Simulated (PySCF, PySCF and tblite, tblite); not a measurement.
**Bicyclo[3.1.0]hexane (C6H10): conformers and averaged spectra**

Aim: find the conformers of Bicyclo[3.1.0]hexane (C6H10) (`C1C[C@@H]2C[C@@H]2C1`), weigh them, and average their properties.

Programs: PySCF 2.14.0 with density-fitted response routines of our own, and tblite 0.8.0. All values are computed, except where a source is named. Atoms count from 0 throughout.

### 1 The molecule as given

16 atoms, charge 0, multiplicity 1; geometry from: MMFF94s geometry.

Bonds of the start (Å): C0–C1 1.52, C0–C5 1.53, C0–H6 1.10, C0–H7 1.10, C1–C2 1.51, C1–H8 1.11, C1–H9 1.09, C2–C3 1.52, C2–C4 1.50, C2–H10 1.07, C3–C4 1.52, C3–H11 1.08, C3–H12 1.08, C4–C5 1.51, C4–H13 1.08, C5–H14 1.10, C5–H15 1.11.

### 2 GFN2-xTB relaxation, conformer 1

What the job is given:

```
{"job": {"xc": "GFN2-xTB", "basis": "xTB", "kind": "relax"}, "charge": 0, "multiplicity": 1}
C     -1.336200    -0.356100    -0.213200
C     -0.279400    -1.299300     0.330100
C      1.002100    -0.501000     0.357500
C      1.445500     0.317500    -0.844300
C      0.627300     0.945200     0.266600
C     -0.873500     1.049300     0.182400
H     -1.376400    -0.430300    -1.309600
H     -2.339400    -0.576300     0.169900
H     -0.524400    -1.606600     1.363700
H     -0.183800    -2.206100    -0.268600
H      1.720700    -0.825800     1.078200
H      0.982300     0.127300    -1.798500
H      2.492100     0.572600    -0.886700
H      1.099300     1.666000     0.913300
H     -1.194900     1.814400    -0.534800
H     -1.269000     1.318100     1.182700
```

On the command line:

```bash
OMP_NUM_THREADS=1 python ens_run.py task.json out
```

This one command runs the whole study; its stages follow in the order run.

The program printed:

```text
step      E/eV     max force
  0    -487.90338    1.176
  1    -487.93232    0.499
  2    -487.94478    0.337
  3    -487.96326    0.236
  4    -487.96775    0.222
  5    -487.97227    0.221
  6    -487.97604    0.193
  7    -487.98025    0.178
  8    -487.98304    0.145
  9    -487.98491    0.111
 10    -487.98637    0.126
 11    -487.98790    0.124
 12    -487.98936    0.097
 13    -487.99050    0.065
 14    -487.99130    0.054
 15    -487.99188    0.060
 16    -487.99230    0.051
 17    -487.99257    0.034
 18    -487.99257    0.034
 19    -487.99268    0.029
 20    -487.99288    0.021
 21    -487.99293    0.018
 22    -487.99304    0.017
 23    -487.99308    0.014
 24    -487.99311    0.012
 25    -487.99312    0.010
 26    -487.99313    0.008
 27    -487.99314    0.008
 28    -487.99315    0.007
 29    -487.99315    0.006
 30    -487.99316    0.006
 31    -487.99316    0.005
 32    -487.99317    0.006
 33    -487.99317    0.005
 34    -487.99317    0.005
 35    -487.99318    0.004
 36    -487.99318    0.006
 37    -487.99319    0.004
 38    -487.99319    0.002
```

Relaxing gained 0.090 eV and moved the atoms by 0.06 Å on average (rms).

GFN2-xTB relaxation, conformer 2:

What the job is given:

```
{"job": {"xc": "GFN2-xTB", "basis": "xTB", "kind": "relax"}, "charge": 0, "multiplicity": 1}
C     -1.394800     0.050300    -0.511200
C     -0.314700    -0.934800    -0.930200
C      0.677100    -0.897100     0.222500
C      1.756700     0.149100     0.273200
C      0.442200     0.382000     0.979900
C     -0.678500     1.129400     0.297500
H     -1.944300     0.466500    -1.371000
H     -2.122800    -0.451200     0.140900
H     -0.716500    -1.945900    -1.064700
H      0.167000    -0.625600    -1.848800
H      0.758300    -1.818000     0.772000
H      1.985300     0.706300    -0.610300
H      2.616800    -0.070300     0.910900
H      0.385000     0.348100     2.048000
H     -0.277300     1.917500    -0.357000
H     -1.347100     1.602700     1.036900
```

The program printed:

```text
step      E/eV     max force
  0    -487.81765    0.881
  1    -487.84563    0.409
  2    -487.85644    0.343
  3    -487.87702    0.308
  4    -487.88364    0.214
  5    -487.88829    0.208
  6    -487.89265    0.186
  7    -487.89727    0.201
  8    -487.90059    0.143
  9    -487.90257    0.089
 10    -487.90394    0.107
 11    -487.90522    0.107
 12    -487.90631    0.091
 13    -487.90710    0.067
 14    -487.90767    0.053
 15    -487.90818    0.065
 16    -487.90871    0.059
 17    -487.90918    0.051
 18    -487.90954    0.038
 19    -487.90954    0.038
 20    -487.90968    0.034
 21    -487.90993    0.028
 22    -487.91000    0.027
 23    -487.91014    0.023
 24    -487.91023    0.023
 25    -487.91035    0.025
 26    -487.91048    0.034
 27    -487.91065    0.043
 28    -487.91088    0.041
 29    -487.91118    0.051
 30    -487.91153    0.051
 31    -487.91190    0.047
 32    -487.91226    0.055
 33    -487.91261    0.045
 34    -487.91292    0.055
 35    -487.91318    0.044
 36    -487.91338    0.037
 37    -487.91354    0.031
 38    -487.91368    0.037
 39    -487.91379    0.036
 40    -487.91388    0.018
 41    -487.91393    0.016
 42    -487.91396    0.013
 43    -487.91398    0.012
 44    -487.91400    0.007
 45    -487.91401    0.006
 46    -487.91401    0.005
 47    -487.91402    0.005
 48    -487.91402    0.003
```

The energy fell by 0.096 eV, and the atoms moved 0.10 Å (root mean square).

### 3 Shieldings, conformer 1: PBE0/pcSseg-1 in dichloromethane

What the job is given:

```
{"job": {"xc": "PBE0", "basis": "pcSseg-1", "solvent": "dichloromethane", "kind": "nmr", "pop": true}, "charge": 0, "multiplicity": 1}
C     -1.316178    -0.346301    -0.235334
C     -0.264880    -1.310107     0.334127
C      1.006530    -0.493266     0.414672
C      1.382772     0.297681    -0.802961
C      0.640649     0.957541     0.321037
C     -0.862638     1.060458     0.181329
H     -1.342243    -0.422926    -1.322379
H     -2.315491    -0.574589     0.133228
H     -0.546462    -1.635487     1.338004
H     -0.151904    -2.198473    -0.289431
H      1.786926    -0.847560     1.072967
H      0.868730     0.108051    -1.731656
H      2.424590     0.552118    -0.931301
H      1.140733     1.714906     0.907613
H     -1.163810     1.814166    -0.547964
H     -1.294922     1.332732     1.146639
```

The program printed:

```text
coarse grid: 12720 points
cycle   1  E = -234.2405344733  dE =  8.710e-01  |g| = 3.705e-01  |ddm| = 3.469e+00
cycle   2  E = -234.2292034393  dE =  1.133e-02  |g| = 4.448e-01  |ddm| = 7.682e-01
cycle   3  E = -234.2799111907  dE = -5.071e-02  |g| = 3.352e-02  |ddm| = 4.598e-01
cycle   4  E = -234.2801079210  dE = -1.967e-04  |g| = 1.169e-02  |ddm| = 4.325e-02
cycle   5  E = -234.2801329343  dE = -2.501e-05  |g| = 5.161e-03  |ddm| = 1.292e-02
cycle   6  E = -234.2801391426  dE = -6.208e-06  |g| = 3.758e-04  |ddm| = 4.129e-03
final grid: 120968 points
cycle   7  E = -234.3177761602  dE = -5.463e-05  |g| = 8.611e-03  |ddm| = 4.192e-02
cycle   8  E = -234.3177664954  dE =  9.665e-06  |g| = 1.080e-02  |ddm| = 1.866e-02
cycle   9  E = -234.3177957092  dE = -2.921e-05  |g| = 4.507e-04  |ddm| = 1.037e-02
cycle  10  E = -234.3177957472  dE = -3.805e-08  |g| = 1.758e-04  |ddm| = 6.165e-04
cycle  11  E = -234.3177957537  dE = -6.433e-09  |g| = 5.536e-05  |ddm| = 1.678e-04
cycle  12  E = -234.3177957544  dE = -7.199e-10  |g| = 5.625e-06  |ddm| = 5.503e-05
converged SCF energy = -234.3177957544

GIAO shielding tensors (ppm)
atom      isotropic    diamagn.    paramagn.     s11        s22        s33       span
  0 C      164.469     247.829     -83.360    136.505    174.084    182.819     46.314
  1 C      156.108     244.600     -88.493    131.404    163.885    173.033     41.629
  2 C      166.846     251.069     -84.223    127.587    159.036    213.915     86.328
  3 C      179.958     252.569     -72.611    162.808    171.765    205.301     42.494
  4 C      166.849     251.076     -84.228    127.601    159.051    213.894     86.293
  5 C      156.126     244.602     -88.476    131.425    163.902    173.051     41.627
  6 H       30.474      30.534      -0.059     26.752     26.843     37.828     11.077
  7 H       30.132      29.377       0.755     25.080     27.284     38.031     12.951
  8 H       29.867      29.909      -0.042     24.588     27.230     37.783     13.195
  9 H       29.907      29.236       0.671     25.299     27.071     37.350     12.050
 10 H       30.410      31.489      -1.079     23.462     26.900     40.867     17.404
 11 H       31.713      31.419       0.294     24.629     31.539     38.970     14.341
 12 H       31.371      30.705       0.666     25.361     26.485     42.268     16.907
 13 H       30.411      31.491      -1.080     23.464     26.902     40.869     17.405
 14 H       29.909      29.237       0.672     25.301     27.073     37.353     12.052
 15 H       29.868      29.908      -0.040     24.589     27.231     37.785     13.196
```

Wall time 34 s (1 thread of Arm Neoverse N1, shared host); peak memory 0.85 GiB.

In short: HOMO -7.61 eV, LUMO 1.61 eV; dipole 0.25 D.

The fields below are evaluated on a grid from the run's orbitals.

Frontier orbitals at PBE0/pcSseg-1, with the share of their density that lies nearest to each atom:

```tsv
orbital	energy (eV)	lies on
HOMO	-7.61	C2, C4 about 26 % each; C3 8 %; H9, H14 about 6 % each
LUMO	1.61	6 H atoms about 12 % each
```

ELF in a plane through or near 5 of the atoms.

Ten even steps from ' ' (0.00) to '@' (0.99):
```
                                                        
                                                        
                                                        
                            ......                      
                          ..==**==..                    
                  ......  ::**##**--..                  
                ..======--==++****==::                  
                ..++**==**@@::##::++::  ....            
                ..++**..--%%##++####==++%%%%**::        
        ..==++==::==**++++==::==##****@@@@@@@@**        
        ..==++==::==**++====::==##****@@@@@@@@**        
            ......++**--::%%##++%%##==++%%%%**::        
                ..++**==##@@::##::++::  ....            
                ..======--==++****==::                  
                  ......  ::**##**--..                  
                            ==++==..                    
                            ......                      
                                                        
                                                        
                                                        
```
The map spans 10.3 Å across and 9.3 Å up, centred on the molecule. Atoms in the plane (x, y in Å): C1 (0.6, -1.2), C2 (-0.8, -0.7), C4 (-0.8, 0.7), C5 (0.6, 1.2), H7 (2.4, 0.0).

On the surface of density 0.002 e/bohr³ the electrostatic potential runs from -0.57 V near C3 to 0.57 V near H11.

### 4 Single-point energy, conformer 1: PBE0/def2-TZVP in dichloromethane

Changed since step 3:

```diff
@@ -1,2 +1,2 @@
-{"job": {"xc": "PBE0", "basis": "pcSseg-1", "solvent": "dichloromethane", "kind": "nmr", "pop": true}, "charge": 0, "multiplicity": 1}
+{"job": {"xc": "PBE0", "basis": "def2-TZVP", "solvent": "dichloromethane", "kind": "sp"}, "charge": 0, "multiplicity": 1}
 C     -1.316178    -0.346301    -0.235334
```

The program printed:

```text
coarse grid: 12720 points
cycle   1  E = -234.4001151250  dE =  8.589e-01  |g| = 4.016e-01  |ddm| = 2.830e+00
cycle   2  E = -234.3814618086  dE =  1.865e-02  |g| = 4.983e-01  |ddm| = 7.791e-01
cycle   3  E = -234.4445826715  dE = -6.312e-02  |g| = 3.867e-02  |ddm| = 4.796e-01
cycle   4  E = -234.4448459132  dE = -2.632e-04  |g| = 1.597e-02  |ddm| = 4.267e-02
cycle   5  E = -234.4448955354  dE = -4.962e-05  |g| = 5.695e-03  |ddm| = 1.326e-02
cycle   6  E = -234.4449029606  dE = -7.425e-06  |g| = 5.172e-04  |ddm| = 3.973e-03
final grid: 120968 points
cycle   7  E = -234.4300497172  dE = -1.032e-04  |g| = 8.911e-03  |ddm| = 1.618e-01
cycle   8  E = -234.4300389318  dE =  1.079e-05  |g| = 1.115e-02  |ddm| = 2.095e-02
cycle   9  E = -234.4300698480  dE = -3.092e-05  |g| = 6.140e-04  |ddm| = 8.859e-03
cycle  10  E = -234.4300699218  dE = -7.377e-08  |g| = 2.302e-04  |ddm| = 9.942e-04
cycle  11  E = -234.4300699322  dE = -1.041e-08  |g| = 8.285e-05  |ddm| = 2.637e-04
cycle  12  E = -234.4300699338  dE = -1.600e-09  |g| = 8.473e-06  |ddm| = 8.481e-05
cycle  13  E = -234.4300699338  dE = -1.603e-11  |g| = 3.133e-06  |ddm| = 1.430e-05
converged SCF energy = -234.4300699338
```

Wall time 28 s (1 thread of Arm Neoverse N1, shared host); peak memory 0.84 GiB.

This run: HOMO -7.54 eV, LUMO 1.46 eV; dipole 0.24 D.

### 5 Shieldings, conformer 2: PBE0/pcSseg-1 in dichloromethane

What the job is given:

```
{"job": {"xc": "PBE0", "basis": "pcSseg-1", "solvent": "dichloromethane", "kind": "nmr", "pop": false}, "charge": 0, "multiplicity": 1}
C     -1.382285     0.083437    -0.553019
C     -0.311849    -0.963047    -0.898128
C      0.651889    -0.929687     0.275184
C      1.693816     0.147255     0.257493
C      0.426236     0.348216     1.030893
C     -0.679165     1.121954     0.333948
H     -1.825765     0.530633    -1.442105
H     -2.179472    -0.394855     0.018624
H     -0.749507    -1.952317    -1.028507
H      0.200364    -0.697252    -1.825458
H      0.868512    -1.859969     0.779761
H      1.831037     0.710747    -0.653807
H      2.608148    -0.017896     0.808937
H      0.470932     0.388129     2.109392
H     -0.261181     1.926737    -0.274584
H     -1.369308     1.566860     1.049966
```

The program printed:

```text
coarse grid: 12720 points
cycle   1  E = -234.2354257785  dE =  8.594e-01  |g| = 3.681e-01  |ddm| = 3.463e+00
cycle   2  E = -234.2253174134  dE =  1.011e-02  |g| = 4.364e-01  |ddm| = 7.466e-01
cycle   3  E = -234.2743723224  dE = -4.905e-02  |g| = 3.302e-02  |ddm| = 4.342e-01
cycle   4  E = -234.2745590996  dE = -1.868e-04  |g| = 1.270e-02  |ddm| = 4.138e-02
cycle   5  E = -234.2745899882  dE = -3.089e-05  |g| = 5.187e-03  |ddm| = 1.359e-02
cycle   6  E = -234.2745963126  dE = -6.324e-06  |g| = 3.427e-04  |ddm| = 4.293e-03
final grid: 120968 points
cycle   7  E = -234.3124732002  dE = -4.242e-05  |g| = 8.595e-03  |ddm| = 3.250e-02
cycle   8  E = -234.3124640939  dE =  9.106e-06  |g| = 1.066e-02  |ddm| = 1.791e-02
cycle   9  E = -234.3124927176  dE = -2.862e-05  |g| = 4.501e-04  |ddm| = 9.833e-03
cycle  10  E = -234.3124927545  dE = -3.695e-08  |g| = 1.887e-04  |ddm| = 5.592e-04
cycle  11  E = -234.3124927624  dE = -7.869e-09  |g| = 4.530e-05  |ddm| = 1.710e-04
cycle  12  E = -234.3124927629  dE = -4.752e-10  |g| = 4.305e-06  |ddm| = 4.559e-05
converged SCF energy = -234.3124927629

GIAO shielding tensors (ppm)
atom      isotropic    diamagn.    paramagn.     s11        s22        s33       span
  0 C      149.823     245.880     -96.057    105.667    165.562    178.239     72.572
  1 C      152.717     245.759     -93.043    129.540    151.763    176.848     47.308
  2 C      163.333     250.804     -87.471    113.824    161.840    214.336    100.512
  3 C      162.272     252.552     -90.281    138.444    152.779    195.592     57.148
  4 C      163.343     250.806     -87.463    113.835    161.877    214.317    100.481
  5 C      152.723     245.769     -93.045    129.561    151.722    176.886     47.325
  6 H       29.982      29.280       0.702     24.607     27.286     38.055     13.448
  7 H       29.628      30.123      -0.495     24.111     28.423     36.350     12.239
  8 H       29.601      29.816      -0.215     24.807     27.222     36.774     11.966
  9 H       30.421      29.744       0.676     25.176     28.761     37.326     12.150
 10 H       30.227      31.622      -1.395     23.486     26.856     40.338     16.852
 11 H       31.906      31.280       0.627     25.891     30.998     38.830     12.938
 12 H       30.687      30.601       0.087     25.009     25.944     41.109     16.100
 13 H       30.228      31.624      -1.396     23.490     26.854     40.339     16.849
 14 H       30.427      29.752       0.675     25.179     28.771     37.330     12.151
 15 H       29.604      29.820      -0.216     24.811     27.225     36.778     11.967
```

Run time: 24 s. Hardware: 1 thread of Arm Neoverse N1, shared host; peak memory 0.88 GiB.

In short: HOMO -7.57 eV, LUMO 1.57 eV; dipole 0.25 D.

### 6 Single-point energy, conformer 2: PBE0/def2-TZVP in dichloromethane

Changed since step 5:

```diff
@@ -1,2 +1,2 @@
-{"job": {"xc": "PBE0", "basis": "pcSseg-1", "solvent": "dichloromethane", "kind": "nmr", "pop": false}, "charge": 0, "multiplicity": 1}
+{"job": {"xc": "PBE0", "basis": "def2-TZVP", "solvent": "dichloromethane", "kind": "sp"}, "charge": 0, "multiplicity": 1}
 C     -1.382285     0.083437    -0.553019
```

The program printed:

```text
coarse grid: 12720 points
cycle   1  E = -234.3946845359  dE =  8.477e-01  |g| = 3.991e-01  |ddm| = 2.835e+00
cycle   2  E = -234.3775083844  dE =  1.718e-02  |g| = 4.893e-01  |ddm| = 8.212e-01
cycle   3  E = -234.4387045558  dE = -6.120e-02  |g| = 3.830e-02  |ddm| = 4.881e-01
cycle   4  E = -234.4389538528  dE = -2.493e-04  |g| = 1.746e-02  |ddm| = 4.124e-02
cycle   5  E = -234.4390152870  dE = -6.143e-05  |g| = 5.691e-03  |ddm| = 1.487e-02
cycle   6  E = -234.4390227728  dE = -7.486e-06  |g| = 4.681e-04  |ddm| = 4.261e-03
final grid: 120968 points
cycle   7  E = -234.4245960332  dE = -8.206e-05  |g| = 8.869e-03  |ddm| = 9.858e-02
cycle   8  E = -234.4245856753  dE =  1.036e-05  |g| = 1.101e-02  |ddm| = 1.785e-02
cycle   9  E = -234.4246159571  dE = -3.028e-05  |g| = 5.874e-04  |ddm| = 9.129e-03
cycle  10  E = -234.4246160213  dE = -6.417e-08  |g| = 2.455e-04  |ddm| = 7.020e-04
cycle  11  E = -234.4246160341  dE = -1.276e-08  |g| = 6.758e-05  |ddm| = 2.156e-04
cycle  12  E = -234.4246160351  dE = -1.057e-09  |g| = 6.550e-06  |ddm| = 7.058e-05
cycle  13  E = -234.4246160351  dE = -9.152e-12  |g| = 2.574e-06  |ddm| = 1.061e-05
converged SCF energy = -234.4246160351
```

It took 29 s on 1 thread of Arm Neoverse N1, shared host; peak memory 0.87 GiB.

In short: HOMO -7.49 eV, LUMO 1.45 eV; dipole 0.25 D.

### 7 Couplings, conformer 1: B3LYP/6-31G*+pcJ-1

What the job is given:

```
{"job": {"xc": "B3LYP", "basis": {"default": "6-31G*", "H": "pcJ-1"}, "nuclei": ["H", "F", "P", "Si", "B"], "kind": "j"}, "charge": 0, "multiplicity": 1}
C     -1.316178    -0.346301    -0.235334
C     -0.264880    -1.310107     0.334127
C      1.006530    -0.493266     0.414672
C      1.382772     0.297681    -0.802961
C      0.640649     0.957541     0.321037
C     -0.862638     1.060458     0.181329
H     -1.342243    -0.422926    -1.322379
H     -2.315491    -0.574589     0.133228
H     -0.546462    -1.635487     1.338004
H     -0.151904    -2.198473    -0.289431
H      1.786926    -0.847560     1.072967
H      0.868730     0.108051    -1.731656
H      2.424590     0.552118    -0.931301
H      1.140733     1.714906     0.907613
H     -1.163810     1.814166    -0.547964
H     -1.294922     1.332732     1.146639
```

The program printed:

```text
coarse grid: 12720 points
cycle   1  E = -234.6294944458  dE =  8.191e-01  |g| = 4.557e-01  |ddm| = 3.293e+00
cycle   2  E = -234.5967130041  dE =  3.278e-02  |g| = 5.907e-01  |ddm| = 1.091e+00
cycle   3  E = -234.6890840406  dE = -9.237e-02  |g| = 4.193e-02  |ddm| = 6.631e-01
cycle   4  E = -234.6894234678  dE = -3.394e-04  |g| = 1.431e-02  |ddm| = 5.939e-02
cycle   5  E = -234.6894614956  dE = -3.803e-05  |g| = 6.789e-03  |ddm| = 1.687e-02
cycle   6  E = -234.6894727053  dE = -1.121e-05  |g| = 7.435e-04  |ddm| = 6.419e-03
cycle   7  E = -234.6894728488  dE = -1.435e-07  |g| = 1.689e-04  |ddm| = 1.051e-03
final grid: 120968 points
cycle   8  E = -234.6428110976  dE = -5.762e-05  |g| = 7.244e-03  |ddm| = 3.297e-02
cycle   9  E = -234.6428017482  dE =  9.349e-06  |g| = 9.491e-03  |ddm| = 1.646e-02
cycle  10  E = -234.6428251039  dE = -2.336e-05  |g| = 4.686e-04  |ddm| = 9.943e-03
cycle  11  E = -234.6428251486  dE = -4.472e-08  |g| = 1.725e-04  |ddm| = 6.945e-04
cycle  12  E = -234.6428251548  dE = -6.202e-09  |g| = 6.281e-05  |ddm| = 1.777e-04
cycle  13  E = -234.6428251558  dE = -9.650e-10  |g| = 9.181e-06  |ddm| = 6.906e-05
converged SCF energy = -234.6428251558

Indirect spin-spin couplings (Hz)
  i      j    bonds     total        FC       PSO       DSO        SD
  6 H    7 H    2    -13.996   -13.697     1.836    -2.135         -
  6 H    8 H    3     10.890    11.728     1.708    -2.546         -
  6 H    9 H    3      9.334     9.180    -0.188     0.342         -
  6 H   10 H    4     -1.012    -0.403     1.348    -1.956         -
  6 H   11 H    5      0.825     0.037    -1.825     2.614         -
  6 H   13 H    4     -1.012    -0.403     1.348    -1.956         -
  6 H   14 H    3      9.335     9.181    -0.188     0.342         -
  6 H   15 H    3     10.891    11.730     1.708    -2.547         -
  7 H    8 H    3      9.674     9.561    -0.102     0.215         -
  7 H    9 H    3      0.252     0.652     0.875    -1.275         -
  7 H   10 H    4     -0.292     0.250     1.272    -1.814         -
  7 H   11 H    5     -0.488    -0.122     0.868    -1.235         -
  7 H   12 H    5     -0.906    -0.357     1.296    -1.845         -
  7 H   13 H    4     -0.291     0.251     1.272    -1.814         -
  7 H   14 H    3      0.252     0.652     0.875    -1.275         -
  7 H   15 H    3      9.675     9.562    -0.102     0.215         -
  8 H    9 H    2    -12.788   -12.476     1.876    -2.188         -
  8 H   10 H    3      5.297     5.305     0.104    -0.112         -
  8 H   11 H    4     -1.217    -0.650     1.241    -1.808         -
  8 H   12 H    4      0.215     0.757     1.310    -1.852         -
  8 H   13 H    4     -0.677    -0.274     0.820    -1.222         -
  8 H   14 H    4     -1.015    -0.428     1.319    -1.906         -
  8 H   15 H    4     -0.196    -0.213    -0.162     0.178         -
  9 H   10 H    3      0.155     0.502     0.756    -1.103         -
  9 H   12 H    4     -0.545    -0.143     0.842    -1.243         -
  9 H   13 H    4     -0.752    -0.110     1.473    -2.115         -
  9 H   14 H    4     -0.832    -0.326     1.216    -1.721         -
  9 H   15 H    4     -1.015    -0.428     1.319    -1.906         -
 10 H   11 H    3      3.221     4.038     1.803    -2.620         -
 10 H   12 H    3      8.884     8.896     0.292    -0.304         -
 10 H   13 H    3      6.591     6.707     0.438    -0.553         -
 10 H   14 H    4     -0.751    -0.110     1.473    -2.115         -
 10 H   15 H    4     -0.677    -0.274     0.820    -1.222         -
 11 H   12 H    2     -6.706    -6.163     2.242    -2.786         -
 11 H   13 H    3      3.225     4.042     1.803    -2.620         -
 11 H   15 H    4     -1.217    -0.650     1.241    -1.808         -
 12 H   13 H    3      8.886     8.898     0.291    -0.303         -
 12 H   14 H    4     -0.545    -0.143     0.842    -1.243         -
 12 H   15 H    4      0.215     0.758     1.310    -1.852         -
 13 H   14 H    3      0.155     0.502     0.756    -1.103         -
 13 H   15 H    3      5.298     5.306     0.104    -0.112         -
 14 H   15 H    2    -12.795   -12.483     1.876    -2.188         -
```

Run time: 32 s. Hardware: 1 thread of Arm Neoverse N1, shared host; peak memory 0.9 GiB.

Key values: HOMO -7.21 eV, LUMO 1.38 eV; dipole 0.16 D.

[end of part 1 of 2]
